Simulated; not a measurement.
System: Se, charge 0, triplet.

Property: first ionisation energy (Se+ (quartet) against Se (triplet)), in eV. UHF or UKS for unpaired electrons; spin-orbit terms are left out. Cores are frozen in correlated methods (noble-gas shells, and filled d and f shells in the p block). No relativity. CBS(X,Y): correlation extrapolated as X^-3, Hartree-Fock from the larger set. A bracket is a step between two methods taken in the basis named.

Measured: 9.75 eV (NIST values in pymatgen's periodic table), between the lowest fine-structure levels.

Problem. How far off this value is PBE/def2-TZVPD, in which direction, and which of these levels come nearer: r2SCAN/def2-TZVPD, B3LYP/def2-TZVPD, PBE0/def2-TZVPD, wB97M-V/def2-TZVPD, CCSD(T)/CBS(aug-cc-pVTZ,aug-cc-pVQZ)?

Solution. PBE gives 9.68 eV, 0.07 eV below it. Errors of the others: r2SCAN/def2-TZVPD -0.03; B3LYP/def2-TZVPD 0.09; PBE0/def2-TZVPD -0.09; wB97M-V/def2-TZVPD -0.10; CCSD(T)/CBS(aug-cc-pVTZ,aug-cc-pVQZ) -0.13; CCSD(T)/CBS(aug-cc-pVTZ,aug-cc-pVQZ) + [CCSDT(Q) - CCSD(T)]/aug-cc-pVQZ + [CCSDTQ - CCSDT(Q)]/aug-cc-pVTZ -0.13 eV. Nearer than PBE: r2SCAN/def2-TZVPD. Most of the highest level's shortfall is the missing spin-orbit coupling: it lowers the ground level of Se (3P2) below the mean of its multiplet, while Se+ (4S) has no first-order splitting, so the measured value lies above one without spin-orbit terms. This shift is as large as the errors compared here, so the closeness of PBE and r2SCAN to the measured value owes much to cancellation and doesn't show that they describe the ionisation better.
